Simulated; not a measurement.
**A workflow on C4H8S (tetrahydrothiophene)**

Wanted: a series of 10 runs (HF/STO-3G, UHF/STO-3G, HF/3-21G, UHF/3-21G, HF/6-31G*) of C4H8S. 

The results are computed with an electronic-structure code.

### Step 1. The molecule

C4H8S: 13 atoms, total charge 0, spin state singlet. As SMILES, `C1CCSC1`. The shape is that of a PBE0-D4/def2-TZVP optimisation. This is one conformer, not always the lowest. The run starts from this shape.

Bond lengths: C1–C2 1.520 Å, C2–C3 1.520 Å, C3–S4 1.822 Å, C1–C5 1.520 Å, S4–C5 1.822 Å, C1–H6 1.093 Å, C1–H7 1.094 Å, C2–H8 1.094 Å, C2–H9 1.093 Å, C3–H10 1.092 Å, C3–H11 1.090 Å, C5–H12 1.090 Å, C5–H13 1.092 Å. Some angles: C1–C2–C3 106.3°, C2–C1–C5 106.3°, C2–C3–S4 106.0°, C3–S4–C5 94.2°, C1–C5–S4 106.0°, C1–C2–H8 109.6°, C1–C2–H9 112.3°, C3–C2–H8 109.7°, C3–C2–H9 111.2°, C2–C1–H6 112.3°.

### Step 2. A geometry optimisation at HF/STO-3G (run 1)

Input file run.yaml:

```yaml
crystal:
  periodic: [false, false, false]
  atoms:
    - {symbol: C, position_ang: [-0.382510, 0.819340, 0.512500]}
    - {symbol: C, position_ang: [0.117980, -0.573980, 0.858310]}
    - {symbol: C, position_ang: [1.070320, -0.974870, -0.256820]}
    - {symbol: S, position_ang: [0.347160, -0.320760, -1.796440]}
    - {symbol: C, position_ang: [-0.840130, 0.761430, -0.936050]}
    - {symbol: H, position_ang: [-1.192440, 1.144460, 1.171070]}
    - {symbol: H, position_ang: [0.436210, 1.538790, 0.611380]}
    - {symbol: H, position_ang: [-0.725900, -1.270090, 0.889670]}
    - {symbol: H, position_ang: [0.612810, -0.607020, 1.832710]}
    - {symbol: H, position_ang: [2.059810, -0.536820, -0.108390]}
    - {symbol: H, position_ang: [1.181200, -2.055990, -0.345530]}
    - {symbol: H, position_ang: [-0.842330, 1.741010, -1.415000]}
    - {symbol: H, position_ang: [-1.842190, 0.334490, -1.017400]}
basis:
  gaussian:
    orbitals: STO-3G
relax:
  f_tol: 0.002
hamiltonian:
  xc: hf
output:
  orbitals: {seedname: orbitals}
```

Launch:

```bash
$ dft run run.yaml --threads 1 --pin off --max-ram 3480MiB --events-out events.jsonl --progress --plain --runs-dir runs
```

The program printed, cut to the lines that bear on the results:

```text
Warning: RAYON_NUM_THREADS=1 ignored (pool sized by the plan → 1); use --threads N
[...]
Functional definition: HF
  name "HF"
[...]
546 factors; integrals over basis functions are off by at most 1.5e-5 eV
[...]
mean field -14898.04948109 eV, -547.4932201696 hartree, gradient 2.8e-5 eV, S^2 0.000000; 0 other end points of the search recorded, 0 dependent functions left out
[...]
reference -14898.04948109 eV, -547.4932201696 hartree; 24, 24 occupied and 13, 13 virtual orbitals, 546 factors
relax step   1: F+E_penalty+E_count = -14898.04948109 eV  Δ(F+E_penalty+E_count) = +0.000e0 eV  max|allowed force component| = 1.404e0 eV/Å  Δτ_max = 0.0000 Å  (26 SCF iters, accepted)
[...]
relax step   6: F+E_penalty+E_count = -14898.11888817 eV  Δ(F+E_penalty+E_count) = -3.585e-5 eV  max|allowed force component| = 2.274e-3 eV/Å  Δτ_max = 0.0028 Å  (22 SCF iters, accepted)
[...]
relax step   7: F+E_penalty+E_count = -14898.11888872 eV  Δ(F+E_penalty+E_count) = -5.465e-7 eV  max|allowed force component| = 7.964e-4 eV/Å  Δτ_max = 0.0002 Å  (22 SCF iters, accepted)
546 factors; integrals over basis functions are off by at most 1.7e-5 eV
[...]
mean field -14898.11888872 eV, -547.4957708527 hartree, gradient 1.2e-5 eV, S^2 0.000000; 1 other end points of the search recorded, 0 dependent functions left out
[...]
reference -14898.11888872 eV, -547.4957708527 hartree; 24, 24 occupied and 13, 13 virtual orbitals, 546 factors
Total energy: -14898.11888872 eV, -547.4957708527 hartree
Atom 0 at    -0.413162     0.823059     0.524426 Å, force    -0.000690    -0.000796    -0.000199 eV/Å
Atom 1 at     0.141925    -0.571652     0.881023 Å, force     0.000795     0.000739    -0.000240 eV/Å
Atom 2 at     1.059319    -0.990672    -0.289989 Å, force    -0.000493    -0.000199    -0.000101 eV/Å
Atom 3 at     0.350358    -0.324581    -1.815067 Å, force    -0.000065     0.000001     0.000279 eV/Å
Atom 4 at    -0.816876     0.765958    -0.966279 Å, force     0.000497     0.000181     0.000028 eV/Å
Atom 5 at    -1.258301     1.092449     1.153405 Å, force     0.000016     0.000203    -0.000002 eV/Å
Atom 6 at     0.363780     1.571102     0.667108 Å, force    -0.000007    -0.000055    -0.000038 eV/Å
Atom 7 at    -0.680699    -1.277352     0.975051 Å, force     0.000019     0.000039    -0.000061 eV/Å
Atom 8 at     0.683747    -0.559909     1.823751 Å, force    -0.000037    -0.000194     0.000061 eV/Å
Atom 9 at     2.061946    -0.596046    -0.132590 Å, force     0.000040     0.000030     0.000293 eV/Å
Atom 10 at     1.145024    -2.073191    -0.350020 Å, force     0.000133    -0.000092    -0.000102 eV/Å
Atom 11 at    -0.805165     1.758079    -1.411648 Å, force    -0.000067     0.000060    -0.000146 eV/Å
Atom 12 at    -1.831907     0.382746    -1.059160 Å, force    -0.000140     0.000083     0.000228 eV/Å
Dipole moment:    -0.043998     0.040755     0.227915 e Å
```

Run time: 7.8 s. Hardware: 1 thread of Arm Neoverse V1, shared host; peak memory 0.092 GiB.

Step by step:

```csv
step,energy from the first frame kept (eV),largest force (eV/Å)
1,0.0000,1.5314
2,-0.0593,0.5249
3,-0.0673,0.1356
4,-0.0688,0.0795
5,-0.0694,0.0119
6,-0.0694,0.0029
7,-0.0694,0.0011
```

After the run. Bond lengths: C1–C2 1.543 Å, C2–C3 1.545 Å, C3–S4 1.809 Å, C1–C5 1.545 Å, S4–C5 1.809 Å, C1–H6 1.087 Å, C1–H7 1.088 Å, C2–H8 1.088 Å, C2–H9 1.087 Å, C3–H10 1.089 Å, C3–H11 1.088 Å, C5–H12 1.088 Å, C5–H13 1.089 Å. Some angles: C1–C2–C3 106.5°, C2–C1–C5 106.5°, C2–C3–S4 107.8°, C3–S4–C5 94.5°, C1–C5–S4 107.8°, C1–C2–H8 109.5°, C1–C2–H9 111.7°, C3–C2–H8 109.8°, C3–C2–H9 111.3°, C2–C1–H6 111.7°.

### Step 3. The harmonic vibrations at HF/STO-3G (run 2)

Input file job.yaml:

```yaml
crystal:
  periodic: [false, false, false]
  atoms:
    - symbol: C
      position_ang: [-0.413162, 0.823059, 0.524426]
    - symbol: C
      position_ang: [0.141925, -0.571652, 0.881023]
    - symbol: C
      position_ang: [1.059319, -0.990672, -0.289989]
    - symbol: S
      position_ang: [0.350358, -0.324581, -1.815067]
    - symbol: C
      position_ang: [-0.816876, 0.765958, -0.966279]
    - symbol: H
      position_ang: [-1.258301, 1.092449, 1.153405]
    - symbol: H
      position_ang: [0.363780, 1.571102, 0.667108]
    - symbol: H
      position_ang: [-0.680699, -1.277352, 0.975051]
    - symbol: H
      position_ang: [0.683747, -0.559909, 1.823751]
    - symbol: H
      position_ang: [2.061946, -0.596046, -0.132590]
    - symbol: H
      position_ang: [1.145024, -2.073191, -0.350020]
    - symbol: H
      position_ang: [-0.805165, 1.758079, -1.411648]
    - symbol: H
      position_ang: [-1.831907, 0.382746, -1.059160]
basis:
  gaussian: {orbitals: STO-3G}
phonons: {temperatures: {t_min: 298.15, t_max: 298.15, t_step: 1}}
hamiltonian: {xc: hf}
```

Launch:

```bash
$ dft run job.yaml --threads 1 --pin off --max-ram 3480MiB --events-out events.jsonl --progress --plain --runs-dir runs
```

The program printed, cut to the lines that bear on the results:

```text
Warning: RAYON_NUM_THREADS=1 ignored (pool sized by the plan → 1); use --threads N
[... 2 set-up lines as earlier in the session ...]
[...]
549 factors; integrals over basis functions are off by at most 1.5e-5 eV
[...]
mean field -14898.11889762 eV, -547.4957711797 hartree, gradient 2.8e-5 eV, S^2 0.000000; 0 other end points of the search recorded, 0 dependent functions left out
[...]
reference -14898.11889762 eV, -547.4957711797 hartree; 24, 24 occupied and 13, 13 virtual orbitals, 549 factors
[...]
549 factors; integrals over basis functions are off by at most 1.5e-5 eV
[...]
mean field -14898.11863357 eV, -547.4957614760 hartree, gradient 1.1e-6 eV, S^2 0.000000; 0 other end points of the search recorded, 0 dependent functions left out
[...]
reference -14898.11863357 eV, -547.4957614760 hartree; 24, 24 occupied and 13, 13 virtual orbitals, 549 factors
[...]
549 factors; integrals over basis functions are off by at most 1.5e-5 eV
[...]
Atom 6 at     0.363780     1.571102     0.667108 Å, force    -0.000007    -0.000049    -0.000024 eV/Å
Atom 7 at    -0.680699    -1.277352     0.975051 Å, force     0.000005     0.000020    -0.000053 eV/Å
Atom 8 at     0.683747    -0.559909     1.823751 Å, force    -0.000039    -0.000187     0.000069 eV/Å
Atom 9 at     2.061946    -0.596046    -0.132590 Å, force     0.000035     0.000034     0.000312 eV/Å
Atom 10 at     1.145024    -2.073191    -0.350020 Å, force     0.000127    -0.000116    -0.000094 eV/Å
Atom 11 at    -0.805165     1.758079    -1.411648 Å, force    -0.000064     0.000091    -0.000156 eV/Å
Atom 12 at    -1.831907     0.382746    -1.059160 Å, force    -0.000132     0.000074     0.000252 eV/Å
Dipole moment:    -0.043999     0.040757     0.227915 e Å
Vibrations: 114.24 268.76 576.53 615.16 899.38 906.49 978.57 1041.17 1061.35 1065.86 1185.69 1243.14 1254.09 1300.77 1416.24 1480.47 1482.79 1555.43 1612.70 1628.29 1659.83 1816.56 1825.18 1841.69 1849.58 3592.76 3594.03 3611.26 3615.68 3710.70 3711.32 3730.61 3736.64 cm⁻¹, zero-point [...]
```

Wall time 65 s (1 thread of Arm Neoverse V1, shared host); peak memory 0.086 GiB.

Runs 3 to 6 aren't shown in full; the table further down has their settings and results.

### Step 4. The doublet cation: a single-point energy at UHF/3-21G (run 7)

Input file run.yaml:

```yaml
crystal:
  periodic: [false, false, false]
  atoms:
    - {symbol: C, position_ang: [-0.384966, 0.831580, 0.519546]}
    - {symbol: C, position_ang: [0.116906, -0.583115, 0.869440]}
    - {symbol: C, position_ang: [1.096599, -1.000150, -0.238704]}
    - {symbol: S, position_ang: [0.359338, -0.332857, -1.861502]}
    - {symbol: C, position_ang: [-0.869462, 0.789617, -0.938255]}
    - {symbol: H, position_ang: [-1.186781, 1.142282, 1.178785]}
    - {symbol: H, position_ang: [0.431791, 1.537715, 0.611306]}
    - {symbol: H, position_ang: [-0.721678, -1.269017, 0.890743]}
    - {symbol: H, position_ang: [0.604829, -0.602897, 1.836693]}
    - {symbol: H, position_ang: [2.064623, -0.545234, -0.104270]}
    - {symbol: H, position_ang: [1.196392, -2.068938, -0.332125]}
    - {symbol: H, position_ang: [-0.859718, 1.756754, -1.413173]}
    - {symbol: H, position_ang: [-1.847882, 0.344250, -1.018472]}
basis:
  gaussian:
    orbitals: 3-21G.json
total_charge: 1
magnetization:
  spin_polarized: true
  initial_magnetization: 1
hamiltonian:
  xc: hf
```

The basis set 3-21G is read from a file made from the Basis Set Exchange's data (not shown).

Launch:

```bash
$ dft run run.yaml --threads 1 --pin off --max-ram 3480MiB --events-out events.jsonl --progress --plain --runs-dir runs
```

The program printed:

```text
Warning: RAYON_NUM_THREADS=1 ignored (pool sized by the plan → 1); use --threads N
[... 2 set-up lines as earlier in the session ...]
  exchange = exact_x
  correlation = 0
813 factors; integrals over basis functions are off by at most 1.0e-3 eV
mean field evaluation 1: about -14977.9338 eV, gradient 2.3e1 eV
mean field evaluation 2: about -14978.4365 eV, gradient 2.3e1 eV
mean field evaluation 4: about -14981.3302 eV, gradient 2.3e0 eV
mean field evaluation 8: about -14981.4107 eV, gradient 1.8e-1 eV
mean field -14981.41219346 eV, -550.5567433436 hartree, gradient 2.3e-5 eV, S^2 0.763093; 0 other end points of the search recorded, 0 dependent functions left out
reference -14981.41219346 eV, -550.5567433436 hartree; 24, 23 occupied and 41, 42 virtual orbitals, 813 factors
Total energy: -14981.41219346 eV, -550.5567433436 hartree
```

It took 0.79 s on 1 thread of Arm Neoverse V1, shared host; peak memory 0.14 GiB.

Runs 8 to 9 aren't shown in full; the table further down has their settings and results.

### Step 5. Vibrational wavenumbers at HF/6-31G(d) (Cartesian functions) (run 10)

Input file job.yaml:

```yaml
crystal:
  periodic: [false, false, false]
  atoms:
    - {symbol: C, position_ang: [-0.390803, 0.821927, 0.517499]}
    - {symbol: C, position_ang: [0.123703, -0.574335, 0.866539]}
    - {symbol: C, position_ang: [1.072974, -0.984742, -0.261537]}
    - {symbol: S, position_ang: [0.349080, -0.323323, -1.808276]}
    - {symbol: C, position_ang: [-0.840237, 0.769014, -0.944450]}
    - {symbol: H, position_ang: [-1.204905, 1.131704, 1.164882]}
    - {symbol: H, position_ang: [0.411545, 1.545539, 0.627264]}
    - {symbol: H, position_ang: [-0.709107, -1.269710, 0.914571]}
    - {symbol: H, position_ang: [0.627400, -0.596420, 1.827595]}
    - {symbol: H, position_ang: [2.057074, -0.557868, -0.116371]}
    - {symbol: H, position_ang: [1.176870, -2.057951, -0.344221]}
    - {symbol: H, position_ang: [-0.837938, 1.743630, -1.412988]}
    - {symbol: H, position_ang: [-1.835667, 0.352526, -1.030496]}
basis:
  gaussian:
    orbitals: "6-31G*"
phonons:
  temperatures: {t_min: 298.15, t_max: 298.15, t_step: 1}
hamiltonian:
  xc: hf
```

Launch:

```bash
$ dft run job.yaml --threads 1 --pin off --max-ram 3480MiB --events-out events.jsonl --progress --plain --runs-dir runs
```

The program printed, cut to the lines that bear on the results:

```text
Warning: RAYON_NUM_THREADS=1 ignored (pool sized by the plan → 1); use --threads N
[... 2 set-up lines as earlier in the session ...]
[...]
1111 factors; integrals over basis functions are off by at most 3.6e-4 eV
[...]
mean field -15065.42638901 eV, -553.6442080832 hartree, gradient 2.8e-5 eV, S^2 0.000000; 0 other end points of the search recorded, 0 dependent functions left out
[...]
reference -15065.42638901 eV, -553.6442080832 hartree; 24, 24 occupied and 71, 71 virtual orbitals, 1111 factors
[...]
1111 factors; integrals over basis functions are off by at most 3.6e-4 eV
[...]
mean field -15065.42618517 eV, -553.6442005922 hartree, gradient 1.5e-6 eV, S^2 0.000000; 0 other end points of the search recorded, 0 dependent functions left out
[...]
reference -15065.42618517 eV, -553.6442005922 hartree; 24, 24 occupied and 71, 71 virtual orbitals, 1111 factors
[...]
Atom 6 at     0.411545     1.545539     0.627264 Å, force     0.000092    -0.000000    -0.000052 eV/Å
Atom 7 at    -0.709107    -1.269710     0.914571 Å, force    -0.000065    -0.000017    -0.000084 eV/Å
Atom 8 at     0.627400    -0.596420     1.827595 Å, force     0.000262    -0.000106     0.000314 eV/Å
Atom 9 at     2.057074    -0.557868    -0.116371 Å, force    -0.000205     0.000166    -0.000164 eV/Å
Atom 10 at     1.176870    -2.057951    -0.344221 Å, force     0.000222    -0.000376    -0.000099 eV/Å
Atom 11 at    -0.837938     1.743630    -1.412988 Å, force    -0.000127     0.000311    -0.000280 eV/Å
Atom 12 at    -1.835667     0.352526    -1.030496 Å, force     0.000200    -0.000186    -0.000036 eV/Å
Dipole moment:    -0.089476     0.082858     0.463450 e Å
Vibrations: 126.01 295.41 517.43 557.94 749.76 753.14 902.48 950.49 965.17 977.58 1053.36 1121.34 1151.29 1183.05 1282.05 1353.31 1360.11 1420.14 1454.15 1480.81 1503.80 1631.62 1633.14 1645.66 1661.71 3213.96 3216.48 3244.36 3246.93 3260.20 3265.91 3302.68 3303.82 cm⁻¹, zero-point energy [...]
```

Run time: 2.9 min. Hardware: 1 thread of Arm Neoverse V1, shared host; peak memory 0.19 GiB.

### Step 6. All runs side by side

```csv
run,level,task,walk f tol,partner,energy (Eh),dipole moment (D),wall time
1,HF/STO-3G,optimise,0.002,base,-547.495771,1.13,7.8 s
2,HF/STO-3G,frequencies,–,base,-547.495771,1.13,65 s
3,UHF/STO-3G,energy,–,cation,-547.307269,–,0.42 s
4,UHF/STO-3G,optimise,–,cation,-547.311216,–,6.9 s
5,HF/3-21G,optimise,0.002,base,-550.834815,2.69,8.7 s
6,HF/3-21G,frequencies,–,base,-550.834815,2.69,69 s
7,UHF/3-21G,energy,–,cation,-550.556743,–,0.79 s
8,UHF/3-21G,optimise,–,cation,-550.558768,–,9.9 s
9,HF/6-31G* (Cartesian functions),optimise,0.002,base,-553.644208,2.30,18 s
10,HF/6-31G* (Cartesian functions),frequencies,–,base,-553.644208,2.30,2.9 min
```

### Step 7. Summary of results

| quantity | value |
| --- | --- |
| run 10, HF/6-31G*: total energy | -553.64421 Eh |
| run 10, HF/6-31G*: dipole moment | 2.30 D |
| run 10, HF/6-31G*: largest force on an atom | 0.001 eV/Å |
| run 10, HF/6-31G*: lowest harmonic wavenumber | 126 cm⁻¹ |
| run 10, HF/6-31G*: highest harmonic wavenumber | 3304 cm⁻¹ |
| run 10, HF/6-31G*: zero-point energy | 321.7 kJ/mol |
| vertical ionisation energy (to the doublet cation), HF/STO-3G | 5.129 eV |
| vertical ionisation energy (to the doublet cation), HF/3-21G | 7.567 eV |
| adiabatic ionisation energy (to the doublet cation, no zero-point term), HF/STO-3G | 5.022 eV |
| adiabatic ionisation energy (to the doublet cation, no zero-point term), HF/3-21G | 7.512 eV |

In words: At HF/STO-3G: removing an electron at fixed nuclei costs 5.13 eV (495 kJ/mol). In a minimal basis such a difference can be off by several eV, whatever the method. At HF/3-21G: removing an electron at fixed nuclei costs 7.57 eV (730 kJ/mol). At HF/STO-3G: the adiabatic ionisation energy (to the doublet cation, no zero-point term) is 5.02 eV (485 kJ/mol). At HF/3-21G: the adiabatic ionisation energy (to the doublet cation, no zero-point term) is 7.51 eV (725 kJ/mol). In runs 1, 2, 3, 4 the basis is minimal, so the values are rough. All runs together took 6 min, the longest 2.9 min.
